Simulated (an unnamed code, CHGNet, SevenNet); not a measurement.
## How the lattice parameter a of chalcopyrite AgInS2 moves with the method

No measured value is used here.

```json
[
 {"level (code)": "CHGNet 0.3.0", "value (Å)": "5.899"},
 {"level (code)": "SevenNet-0", "value (Å)": "5.942"},
 {"level (code)": "SevenNet-l3i5", "value (Å)": "5.933"},
 {"level (code)": "PBE-D3(BJ) (unnamed code)", "value (Å)": "5.855"},
 {"level (code)": "r²SCAN+rVV10 (unnamed code)", "value (Å)": "?"}
]
```

Problem. Some entries are withheld; supply them.

Solution. 
- r²SCAN+rVV10 (unnamed code), value (Å): 5.867

CHGNet 0.3.0, SevenNet-0, SevenNet-l3i5, PBE-D3(BJ): the relaxation could not lower the start's symmetry, so the cell can be a saddle point above a distorted one. Cutoffs differ between the levels. The unnamed code's density-functional and Hartree–Fock values are scalar-relativistic unless marked +SOC, with PAW data made under PBE.

Machine-learned potentials (CHGNet 0.3.0, SevenNet-0, SevenNet-l3i5) are trained on DFT data: a solid inside that data is no test of them.
